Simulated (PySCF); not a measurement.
Gas-phase reaction: SiF4 + SiF3NH2 = 2 SiHF2 + NF3

Energies from PySCF, thermal terms from the rigid-rotor harmonic-oscillator model, ideal gas at 1 bar. † marks an energy on the PBE0/def2-TZVP geometry and frequencies; other levels use their own. MP2 and CCSD(T) freeze the core. 6-31G* has spherical d functions here. Open shells (unrestricted): SiHF2 (multiplicity 2); the rest are closed-shell singlets. B3LYP is the form with VWN-RPA correlation. SiF3NH2, SiHF2: computed as isolated molecules; such fragments, hydroxides, amides, oligomers or adducts are transient or little studied in the gas. MP2 isn't extrapolated to the basis-set limit; its ΔH°(298 K) is 1560.7 kJ in def2-SVP and 1645.8 kJ in def2-TZVPP. CCSD(T) isn't extrapolated to the basis-set limit; its ΔH°(298 K) is 1502.5 kJ in def2-SVP and 1594.7 kJ in def2-TZVPP. The harmonic model lacks anharmonicity and excited electronic states, which grow with temperature; levels with a mode under 35 cm⁻¹ are left out. Internal rotation in SiF3NH2 is treated as a harmonic vibration of one conformer, which makes the entropy rough.

```json
[
 {"level": "B3LYP/6-31G*", "ΔE electronic, kJ": "1490", "ΔH°(298 K), kJ": "1461", "ΔS°(298 K), J/K": "194", "ΔG°(1600 K), kJ": "1165"},
 {"level": "B3LYP/def2-TZVP†", "ΔE electronic, kJ": "1546", "ΔH°(298 K), kJ": "1518", "ΔS°(298 K), J/K": "193", "ΔG°(1600 K), kJ": "1224"},
 {"level": "CCSD(T)/def2-SVP†", "ΔE electronic, kJ": "1531", "ΔH°(298 K), kJ": "1502", "ΔS°(298 K), J/K": "193", "ΔG°(1600 K), kJ": "1209"},
 {"level": "CCSD(T)/def2-TZVPP†", "ΔE electronic, kJ": "1623", "ΔH°(298 K), kJ": "1595", "ΔS°(298 K), J/K": "193", "ΔG°(1600 K), kJ": "1301"},
 {"level": "M06-2X/def2-TZVP†", "ΔE electronic, kJ": "1630", "ΔH°(298 K), kJ": "1602", "ΔS°(298 K), J/K": "193", "ΔG°(1600 K), kJ": "1308"},
 {"level": "MP2/def2-SVP†", "ΔE electronic, kJ": "1589", "ΔH°(298 K), kJ": "1561", "ΔS°(298 K), J/K": "193", "ΔG°(1600 K), kJ": "1267"},
 {"level": "PBE/def2-SVP", "ΔE electronic, kJ": "1396", "ΔH°(298 K), kJ": "1367", "ΔS°(298 K), J/K": "191", "ΔG°(1600 K), kJ": "1076"},
 {"level": "PBE0/def2-SVP†", "ΔE electronic, kJ": "1476", "ΔH°(298 K), kJ": "1447", "ΔS°(298 K), J/K": "193", "ΔG°(1600 K), kJ": "1154"}
]
```
ΔH° is lowest at PBE/def2-SVP and highest at M06-2X/def2-TZVP†. No reference value is set beside these.
